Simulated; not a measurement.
## Worked example: MgH(OH) + CHF3S → MgH(SH) + CHF3O

Gas-phase species: MgH(OH), singlet; CHF3S `FC(F)(F)S`, singlet; MgH(SH), singlet; CHF3O `OC(F)(F)F`, singlet. The partners trade OH for SH: Mg–OH and C–SH bonds give way to Mg–SH and C–OH.

Shapes, held fixed at every level: PBE0-D4/def2-TZVP. Programs: an electronic-structure code. The zero-point and thermal change to 298 K, harmonic and unscaled (PBE0-D4/def2-TZVP), is +2.8 kJ/mol.

At CCSD(T)/def2-TZVPP; 1 Eh = 2625.50 kJ/mol:

| species | energy (Eh) |
| --- | --- |
| MgH(OH) | -276.174879 |
| CHF3S | -735.591771 |
| MgH(SH) | -598.773789 |
| CHF3O | -413.014499 |

Question: Work out ΔH(298 K) of the reaction at this level.

Answer: 
1. Products less reactants: (-598.773789) + (-413.014499) − [(-276.174879) + (-735.591771)] = -0.021638 Eh = -56.8 kJ/mol.
2. With the thermal change: -56.8 + (+2.8) = -54.0 kJ/mol.

Other levels give -95.6 (HF/def2-SVP) to -43.7 kJ/mol (B3LYP-D4/def2-TZVPP). No measured value is set beside it here. Outer-core shells of Mg are correlated, in sets that cover them unevenly. Sets without diffuse functions underbind ionic bonds of s-block metals.

Cost: 24 timed runs behind this (inputs of 4 to 6 atoms) took 0.25 to 60 s of wall time each (median 2.1 s), on 2 to 4 threads of Arm Neoverse V1 (where recorded). Some hosts were shared, and the program was a development build.
